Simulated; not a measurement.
Reactions of C₄H₅F, SMILES `FC1C=CC1`.

Isolated molecules relaxed with PBE0-D4/def2-TZVP; ΔE leaves out vibrations. CCSD(T)/CBS adds triple-zeta CCSD(T) − MP2 to the extrapolated MP2 energy (def2 sets, frozen cores). This one scheme is used for every species, atoms too. Functionals use def2-TZVPP. Open shells (•) are unrestricted, without spin–orbit coupling. Spin–orbit coupling would lower the free atoms: a little for C, F. Each species was taken in one conformer, which may not be the lowest.

| reaction | CCSD(T)/CBS(def2) (kJ/mol) |
| --- | --- |
| `FC1C=CC1` → 4 C• + F• + 5 H• | 4224 |
| `FC1C=CC1` → `C#CCCF` | 25 |
| `FC1C=CC1` + HCl → `ClC1C=CC1` + H–F | ? |
| `FC1C=CC1` → `C#CC(C)F` | 23 |
| `FC1C=CC1` → `C=C=C(C)F` | 21 |
| `FC1C=CC1` → `FC1=CCC1` | -6 |
| `FC1C=CC1` → `CC#CCF` | ? |
| `FC1C=CC1` → `FCC1=CC1` | ? |
| `FC1C=CC1` → `CCC#CF` | 88 |
| `FC1C=CC1` → `CC1=CC1F` | 60 |

Task: Fill in the missing values. (Estimate.)

Result: Computed: `FC1C=CC1` + HCl → `ClC1C=CC1` + H–F: -23.7 kJ/mol; `FC1C=CC1` → `CC#CCF`: +18.8 kJ/mol; `FC1C=CC1` → `FCC1=CC1`: +107.1 kJ/mol.

Largest T1 diagnostic: 0.012, for `C=C=C(C)F`.

Wall times of runs on species here (2 to 10 atoms): PBE0-D4/def2-TZVPP single point (12 runs), 0.15 to 6 s each; PBE0-D4/def2-TZVP vibrational analysis (12 runs), 1.2 s to 5 min each. They ran on 2 to 4 threads of Arm Neoverse V1 or Arm Neoverse V2 (where recorded). Some hosts were shared with other jobs. The program was a development build.
